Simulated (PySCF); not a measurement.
Isomers of C4H6FN, one GFN2-xTB conformer each. Single-point energies are computed at PBE0/pcSseg-1 (PySCF, gas phase, no added dispersion term), electronic only.

```tsv
SMILES	GFN2-xTB relative energy (kcal/mol)
F[C@@H]1C=NCC1	0.0
[H]/N=C\C/C=C\F	31.2
NCC#CCF	42.0
[H]/N=C(\C)C(=C)F	23.8
```

Conformers: `[H]/[N:1]=[CH:2]\[CH2:3]/[CH:4]=[CH:5]\[F:6]` with N1–C2–C3–C4 124°, C2–C3–C4–C5 104°; `[NH2:1][CH2:2][C:3]#[C:4][CH2:5][F:6]` with H–N1–C2–C3 -59° and 59°; `[H]/[N:6]=[C:4](/[C:2](=[CH2:1])[F:3])[CH3:5]` with C1–C2–C4–C5 180°.

What does PBE0/pcSseg-1 give for the same structures?

| SMILES | PBE0/pcSseg-1 E (Eh) | PBE0/pcSseg-1 (kcal/mol) | GFN2-xTB (kcal/mol) | point group |
| --- | --- | --- | --- | --- |
| F[C@@H]1C=NCC1 | -310.22621 | 0.0 | 0.0 | C1 |
| [H]/N=C(\C)C(=C)F | -310.21116 | 9.4 | 23.8 | Cs |
| [H]/N=C\C/C=C\F | -310.19773 | 17.9 | 31.2 | C1 |
| NCC#CCF | -310.16589 | 37.9 | 42.0 | Cs |

Both levels put the same isomer lowest; measured from each level's own lowest isomer, the values differ by up to 14.4 kcal/mol ([H]/N=C(\C)C(=C)F: 23.8 against 9.4). As drawn, the lowest has a C=N bond, which the highest lacks; the highest has a C≡C bond and an N–H bond, which the lowest lacks.

Which frontier levels, dipoles and rotational constants go with these structures?

```csv
SMILES,"HOMO (eV, PBE0/pcSseg-1)",LUMO (eV),dipole (D),"A, B, C (MHz)"
F[C@@H]1C=NCC1,-7.61,-0.41,1.87,"7103, 3365, 2521"
[H]/N=C(\C)C(=C)F,-7.35,-1.29,1.48,"5181, 3540, 2131"
[H]/N=C\C/C=C\F,-7.21,-0.36,2.42,"10665, 1667, 1576"
NCC#CCF,-7.19,0.27,1.36,"10251, 1420, 1276"
```

Cost: 4 timed runs behind this (PBE0/pcSseg-1 NMR shielding; inputs of 12 atoms) needed 11 to 15 s of wall time each, on one thread of Arm Neoverse V1 (where recorded). Some hosts were shared with other jobs.
